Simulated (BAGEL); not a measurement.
**ROHF/6-311+G(d,p) (density fitting with qzvpp-jkfit) run of C3HCl (SMILES C#C[C]Cl)**

Aim: the vertical electron affinity of C3HCl at ROHF/6-311+G** (density fitting with qzvpp-jkfit), from 2 runs. 

The calculation is run with BAGEL 1.2.2.

### 1 The molecule

C3HCl has 5 atoms, charge 0, and is taken as a triplet. As SMILES, `C#C[C]Cl`. The coordinates come from a GFN2-xTB relaxation.

Bond lengths: C1–C2 1.252 Å, C2–C3 1.280 Å, C3–Cl4 1.625 Å, C1–H5 1.047 Å. Angles: C1–C2–C3 169.3°, C2–C3–Cl4 156.4°, C2–C1–H5 172.2°.

### 2 A single-point energy at ROHF/6-311+G(d,p) (density fitting with qzvpp-jkfit)

The input, input.json:

```json
{ "bagel": [

{
  "title": "molecule",
  "basis": "6-311+gss.json",
  "df_basis": "qzvpp-jkfit",
  "angstrom": true,
  "geometry": [
    { "atom": "C", "xyz": [    1.191050,    0.599530,    0.284180 ] },
    { "atom": "C", "xyz": [    0.099650,    0.044090,    0.025950 ] },
    { "atom": "C", "xyz": [   -0.951770,   -0.679830,   -0.070590 ] },
    { "atom": "Cl", "xyz": [   -2.415480,   -1.112370,   -0.628620 ] },
    { "atom": "H", "xyz": [    2.076540,    1.148590,    0.389080 ] }
  ]
},
{
  "title": "rohf",
  "nopen": 2
},
{
  "title": "print",
  "file": "orbitals.molden",
  "orbitals": true
}

]}
```

The basis set 6-311+G** is read from a file made from the Basis Set Exchange's data (not shown).

Command:

```
$ BAGEL_NUM_THREADS=1 BAGEL input.json > input.out
```

Output:

```text
* using 1 threads per process

  ===============================================================
  ===============================================================

  *** Geometry ***

  { "atom" : "C", "xyz" : [      2.250758,      1.132948,      0.537022 ] },
  { "atom" : "C", "xyz" : [      0.188311,      0.083318,      0.049038 ] },
  { "atom" : "C", "xyz" : [     -1.798585,     -1.284693,     -0.133396 ] },
  { "atom" : "Cl", "xyz" : [     -4.564596,     -2.102075,     -1.187920 ] },
  { "atom" : "H", "xyz" : [      3.924092,      2.170521,      0.735255 ] },

  Number of auxiliary basis functions:      371

  Since a DF basis is specified, we compute 2- and 3-index integrals:
    o Being stored without compression. Storage requirement is 0.031 GB

  Number of basis functions:      102
  Number of electrons      :       36

    * METHOD: MOLECULE                             0.15

  *** Open-shell HF ***

  === Nuclear Repulsion ===
   110.0890235529

      * DIIS with orbital gradients will be used.

  === ROHF iteration (6-311+gss.json) ===
      0       -573.36168084          0.03453504           0.12
      1       -573.47516225          0.02216824           0.12
      2       -573.50135431          0.01366631           0.12
      3       -573.51968738          0.00332573           0.12
      4       -573.52095968          0.00139736           0.12
      5       -573.52173101          0.00091358           0.12
      6       -573.52231607          0.00075806           0.12
      7       -573.52287104          0.00064496           0.12
      8       -573.52271021          0.00028848           0.12
      9       -573.52444707          0.00021284           0.12
     10       -573.52459722          0.00017494           0.12
     11       -573.52435785          0.00012501           0.12
     12       -573.52462046          0.00008290           0.12
     13       -573.52458769          0.00006157           0.12
     14       -573.52464170          0.00002281           0.12
     15       -573.52467633          0.00001097           0.12
     16       -573.52467795          0.00000627           0.12
     17       -573.52468061          0.00000378           0.12
     18       -573.52468121          0.00000223           0.12
     19       -573.52468166          0.00000087           0.12
     20       -573.52468216          0.00000069           0.12
     21       -573.52468211          0.00000050           0.12
     22       -573.52468210          0.00000034           0.12
     23       -573.52468218          0.00000020           0.12
     24       -573.52468225          0.00000011           0.12
     25       -573.52468247          0.00000007           0.12
     26       -573.52468252          0.00000005           0.12
     27       -573.52468255          0.00000003           0.12
     28       -573.52468254          0.00000002           0.12
     29       -573.52468256          0.00000002           0.12
     30       -573.52468255          0.00000001           0.12
     31       -573.52468255          0.00000001           0.12
    * SCF iteration converged.

    * S^2 (ROHF) is 2.0000

    * Permanent dipole moment:
           (   -0.150561,    -0.168251,     0.045267) a.u.

    * METHOD: ROHF                                 3.98

    * METHOD: PRINT                                0.02

  ===============================================================
```

Wall time 4.5 s (1 thread of Arm Neoverse V2, shared host).

### 3 The doublet anion at the same level

The input, job.json:

```json
{ "bagel": [

{
  "title": "molecule",
  "basis": "6-311+gss.json",
  "df_basis": "qzvpp-jkfit",
  "angstrom": true,
  "geometry": [
    { "atom": "C", "xyz": [    1.191050,    0.599530,    0.284180 ] },
    { "atom": "C", "xyz": [    0.099650,    0.044090,    0.025950 ] },
    { "atom": "C", "xyz": [   -0.951770,   -0.679830,   -0.070590 ] },
    { "atom": "Cl", "xyz": [   -2.415480,   -1.112370,   -0.628620 ] },
    { "atom": "H", "xyz": [    2.076540,    1.148590,    0.389080 ] }
  ]
},
{
  "title": "rohf",
  "charge": -1,
  "nopen": 1
},
{
  "title": "print",
  "file": "orbitals.molden",
  "orbitals": true
}

]}
```

The basis set 6-311+G** is read from a file made from the Basis Set Exchange's data (not shown).

Command:

```
$ BAGEL_NUM_THREADS=1 BAGEL job.json > job.out
```

Output:

```text
* using 1 threads per process

  ===============================================================
  ===============================================================

  *** Geometry ***

  { "atom" : "C", "xyz" : [      2.250758,      1.132948,      0.537022 ] },
  { "atom" : "C", "xyz" : [      0.188311,      0.083318,      0.049038 ] },
  { "atom" : "C", "xyz" : [     -1.798585,     -1.284693,     -0.133396 ] },
  { "atom" : "Cl", "xyz" : [     -4.564596,     -2.102075,     -1.187920 ] },
  { "atom" : "H", "xyz" : [      3.924092,      2.170521,      0.735255 ] },

  Number of auxiliary basis functions:      371

  Since a DF basis is specified, we compute 2- and 3-index integrals:
    o Being stored without compression. Storage requirement is 0.031 GB

  Number of basis functions:      102
  Number of electrons      :       36

    * METHOD: MOLECULE                             0.15

  *** Open-shell HF ***

  === Nuclear Repulsion ===
   110.0890235529

      * DIIS with orbital gradients will be used.

  === ROHF iteration (6-311+gss.json) ===
      0       -573.23761754          0.04630562           0.12
      1       -573.41808349          0.03402110           0.12
      2       -573.47926859          0.02042045           0.12
      3       -573.51702895          0.00224305           0.12
      4       -573.51776849          0.00110867           0.12
      5       -573.51801578          0.00049755           0.12
      6       -573.51806947          0.00019600           0.13
      7       -573.51808930          0.00012050           0.12
      8       -573.51810043          0.00008145           0.12
      9       -573.51811163          0.00007251           0.12
     10       -573.51811500          0.00005603           0.12
     11       -573.51810722          0.00003157           0.12
     12       -573.51812862          0.00001478           0.12
     13       -573.51813829          0.00001171           0.12
     14       -573.51813986          0.00000417           0.12
     15       -573.51814471          0.00000245           0.13
[... 15 lines of this table left out ...]
     31       -573.51814552          0.00000004           0.12
     32       -573.51814551          0.00000004           0.13
     33       -573.51814551          0.00000004           0.12
     34       -573.51814551          0.00000004           0.12
     35       -573.51814551          0.00000003           0.12
     36       -573.51814552          0.00000002           0.12
     37       -573.51814551          0.00000001           0.12
     38       -573.51814551          0.00000001           0.12
    * SCF iteration converged.

    * S^2 (ROHF) is 0.7500

    * Permanent dipole moment:
           (    1.445840,     0.284356,     0.680513) a.u.

    * METHOD: ROHF                                 4.98

    * METHOD: PRINT                                0.02

  ===============================================================
```

Wall time 5.4 s (1 thread of Arm Neoverse V2, shared host).

### 4 Summary of results

Level: ROHF/6-311+G** (density fitting with qzvpp-jkfit).

```
                                         quantity          value
                      triplet C3HCl: total energy  -573.52468 Eh
                     triplet C3HCl: dipole moment         0.59 D
                              triplet C3HCl: ⟨S²⟩          2.000
                      doublet anion: total energy  -573.51815 Eh
                              doublet anion: ⟨S²⟩          0.750
vertical electron affinity (to the doublet anion)      -0.178 eV
```

In words: The anion lies 0.18 eV (4.1 kcal/mol) above the neutral: the electron isn't bound at this level, and such a value depends on the basis. Hartree–Fock misses the correlation that binds many anions.
